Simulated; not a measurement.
CCl, multiplicity 2 (the spin of the measured ground state), most abundant isotopes (12.0000 and 34.9689 u). Constants from fifth-degree fits in 1/R to seven points on the lowest solution found; no spin–orbit coupling, no relativity up to Kr; ω_e x_e and α_e move by some per cent with the fit.

Cores are frozen in the correlated methods.

The values were computed with an electronic-structure code. Each number belongs to the level named beside it.

Total energies (hartree; each atom in its lowest state at that level) and vibrational constants (cm⁻¹):

```
level               E(CCl) at r_e        E(C)        E(Cl)  ω_e  ω_e x_e
------------------  -------------  ----------  -----------  ---  -------
PBE/def2-TZVPP        -497.929202  -37.795970  -459.958430  856      5.1
B3LYP/def2-TZVPP      -498.181503  -37.859478  -460.167005  854      5.1
wB97M-V/def2-TZVPP    -498.129366  -37.846388  -460.125172  893      4.9
CCSD(T)/def2-QZVPP    -497.633016  -37.786508  -459.695345  877      5.3
```

### Question
Work out D_e and D₀ in eV.

### Answer

D_e = E(C) + E(Cl) − E(molecule), times 27.2114 eV; D₀ = D_e − (ω_e/2 − ω_e x_e/4)/8065.54.
- PBE/def2-TZVPP: D_e = 4.757, zero point 0.053, D₀ = 4.704 eV
- B3LYP/def2-TZVPP: D_e = 4.218, zero point 0.053, D₀ = 4.166 eV
- wB97M-V/def2-TZVPP: D_e = 4.294, zero point 0.055, D₀ = 4.239 eV
- CCSD(T)/def2-QZVPP: D_e = 4.113, zero point 0.054, D₀ = 4.059 eV
No counterpoise correction is made.
